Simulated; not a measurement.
BRu3: from a trial structure to a relaxed crystal

Level of theory: DFT PBE, scalar-relativistic, plane waves, PAW. Cutoff 420 eV, Γ-centred k mesh, Gaussian smearing, no spin polarisation in the final step.

The start puts BRu3 on the Cu3Au (L1_2) structure type (Pm-3m, No. 221), with B in place of Au, Ru in place of Cu, at a guessed volume.

```
B Ru
1.0
     3.53966    0.00000    0.00000
     0.00000    3.53966    0.00000
     0.00000    0.00000    3.53966
B Ru
1 3
Cartesian
  0.0000 0.0000 0.0000
  0.0000 1.7698 1.7698
  1.7698 0.0000 1.7698
  1.7698 1.7698 0.0000
```

Steps on the 6×6×6 mesh (4 atoms). 5 of 5 steps are shown, and the free energy counts from the last. Trial steps that were taken back and renewals of the plane-wave basis can be among the rows.

| step | ΔF (meV/atom) | V (Å³/atom) | P (GPa) |
| --- | --- | --- | --- |
| 1 | 144.4 | 11.09 | 39.83 |
| 2 | 13.1 | 12.79 | -8.76 |
| 3 | 1.5 | 12.44 | -1.65 |
| 4 | 1.0 | 12.37 | 0.10 |
| 5 | 0.0 | 12.37 | 0.13 |

A final relaxation ran on a 12×12×12 mesh. The relaxed crystal, Pm-3m (No. 221):

```
B Ru
1.0
     3.67095    0.00000    0.00000
     0.00000    3.67095    0.00000
     0.00000    0.00000    3.67095
B Ru
1 3
Direct
  0.00000 0.00000 0.00000
  0.00000 0.50000 0.50000
  0.50000 0.00000 0.50000
  0.50000 0.50000 0.00000
```

* Volume per atom: 12.37 Å³
* Density: 10.54 g/cm³
* Energy over the elements: 0.64 eV/atom
* Gap on the 12×12×12 mesh: 0 eV (a metal)

Energies over the elements count from the elements' standard structures at the same level, with no empirical corrections.

The final run used a 12×12×12 mesh on its 4-atom cell and 0.10 eV smearing. For metals, differences of a few meV/atom aren't resolved.

Symmetry constrained the relaxation, so the result can be a saddle point.

Cost: 3 runs of about 0.45 core-minutes in all, on Arm Neoverse V1 (shared hosts).